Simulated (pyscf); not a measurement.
Routes from H₃C–CH₂–Zn–OH + H•

Candidate steps break at most two bonds and form at most two. Each was searched with GFN2-xTB (tblite) first. PySCF, gas phase, ωB97X-D3(BJ)/def2-SVP geometries. Energies: ωB97M-D3(BJ)/def2-TZVP, kcal/mol, from the separated reactants, doublet surface; ΔG‡ with ideal gas, 1 atm, RRHO with modes under 100 cm⁻¹ raised to 100, one conformer, R ln 2 for chiral ones without a mode under 150 cm⁻¹.

```csv
products,type,ΔE‡,ΔE,ΔG‡ 298 K,ΔG‡ 900 K,ν‡ (cm⁻¹)
H₃C–CH•–Zn–OH + H₂,hydrogen abstraction,7.9,-6.0,12.2,26.2,1394i
H₃C–CH₃ + [HO–Zn]•,substitution at C,18.2,-38.1,25.7,40.3,1477i
CH₄ + •H₂C–Zn–OH,substitution at C,34.0,-21.9,40.6,55.0,1586i
```

Candidates for which no direct saddle was found, with how the search ended (this doesn't prove that none exists):
- •H₂C–CH₃ + O=Zn + H₂: saddle found joins the same species on both sides

Plain bond fissions and candidates not yet searched are not listed, and one of them may be faster. Each barrier is that of the saddle found; lower ones may exist. Elements up to Kr have no core potential and no relativistic terms here.
